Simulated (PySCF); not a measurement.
Geometries of 3 isomers of C3H7NO2, from PBE0-D3(BJ)/def2-SVP geometry optimisation, gas phase in PySCF. One conformer each, no zero-point energy, no frequencies.

Question: Which isomer lies lowest at this level?
A.
```xyz
13
angstrom
C     -2.015   -0.235   -0.142
O     -0.744    0.102   -0.609
C      0.293   -0.289    0.240
C      1.650    0.106   -0.319
N      1.596    0.726   -1.516
O      2.668   -0.139    0.295
H     -2.750    0.118   -0.878
H     -2.234    0.242    0.833
H     -2.132   -1.329   -0.022
H      0.309   -1.386    0.395
H      0.203    0.175    1.242
H      2.457    1.019   -1.958
H      0.699    0.889   -1.952
```
B.
```xyz
13
angstrom
C     -1.336    0.579    0.495
C     -0.383   -0.547    0.128
C      0.776   -0.103   -0.736
N      1.686    0.860   -0.029
O      1.851    0.701    1.159
O      2.215    1.708   -0.707
H     -2.194    0.197    1.066
H     -1.728    1.085   -0.402
H     -0.834    1.333    1.120
H     -0.915   -1.336   -0.429
H      0.021   -1.019    1.037
H      0.465    0.415   -1.652
H      1.427   -0.945   -1.015
```
C.
```xyz
13
angstrom
C     -0.988   -0.952   -0.055
C     -0.213    0.299   -0.422
C      1.288    0.090   -0.475
N     -0.508    1.364    0.610
O     -1.023    2.385    0.223
O     -0.203    1.114    1.754
H     -0.661   -1.328    0.925
H     -2.069   -0.755   -0.016
H     -0.808   -1.729   -0.811
H     -0.585    0.737   -1.357
H      1.527   -0.662   -1.240
H      1.658   -0.264    0.497
H      1.811    1.022   -0.735
```

Answer: A. That is 2-methoxyacetamide, `COCC(N)=O`, 52.6 kcal/mol below the next.

```tsv
SMILES	atoms numbered as above	E (Eh)	relative (kcal/mol)	relative (kJ/mol)	dipole (D)
COCC(N)=O	[CH3:1][O:2][CH2:3][C:4]([NH2:5])=[O:6]	-323.14066	0.0	0.0	3.65
CC(C)[N+](=O)[O-]	[CH3:1][CH:2]([CH3:3])[N+:4](=[O:5])[O-:6]	-323.05679	52.6	220.2	3.68
CCC[N+](=O)[O-]	[CH3:1][CH2:2][CH2:3][N+:4](=[O:5])[O-:6]	-323.05299	55.0	230.2	3.56
```

As drawn, the lowest has an N–H bond, which the highest lacks; the highest has an N–O linkage, which the lowest lacks.

Timing: 3 timed runs behind this (PBE0-D3(BJ)/def2-SVP geometry optimisation; inputs of 13 atoms) needed 22 to 59 s of wall time each, on one thread of Intel Xeon 6975P-C (where recorded). Some hosts were shared with other jobs, which can slow a run.
